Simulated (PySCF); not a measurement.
A series of substituents X on one scaffold: vinyl-X. Isolated molecules, 0 K electronic values unless said otherwise. One relaxed conformer stands for each flexible species; it need not be the lowest. Strings in code marks are SMILES. In the def2 sets, heavy atoms carry core potentials. All members: neutral, multiplicity 1. Level: TPSSh-D3(BJ)/def2-TZVP // B3LYP-D3(BJ)/def2-TZVP (PySCF), beside PBE-D3(BJ)/def2-TZVP // B3LYP-D3(BJ)/def2-TZVP (PySCF) at the same geometries. 

```csv
species,"HOMO–LUMO gap, PBE (eV)","HOMO–LUMO gap, TPSSh-D3(BJ) (eV)"
`C=CC=S` (C–C–C–S torsion 180°),1.68,2.70
`C=CC(C)=O` (C–C–C–O torsion 0°),3.03,4.31
`C=CNC` (C–C–N–C torsion 151°),4.59,5.65
`C=CCl`,5.13,withheld
`C=[CH][GeH3]`,5.49,6.55
`C=CCC#N` (C–C–C–C torsion 124°),5.63,6.72
`C=CC`,5.64,6.72
```

Question: Fit y = a + b·x, y being the HOMO–LUMO gap at the first level, to the 6 complete rows by least squares, with x = the PBE value in eV. Give a, b and the rms residual, and predict the withheld value.

Answer: Means of the 6 rows: x̄ = 4.3433, ȳ = 5.4417 eV. Σ(x − x̄)² = 13.531 and Σ(x − x̄)(y − ȳ) = 13.413, so b = 0.991 and a = ȳ − b·x̄ = 1.137 eV. The rms residual is 0.083 eV. At x = 5.13 the line gives 6.22 eV. The run for `C=CCl` gave 6.21 eV, so the line is off by 0.01 eV, within twice the rms residual.

Codes: PySCF.
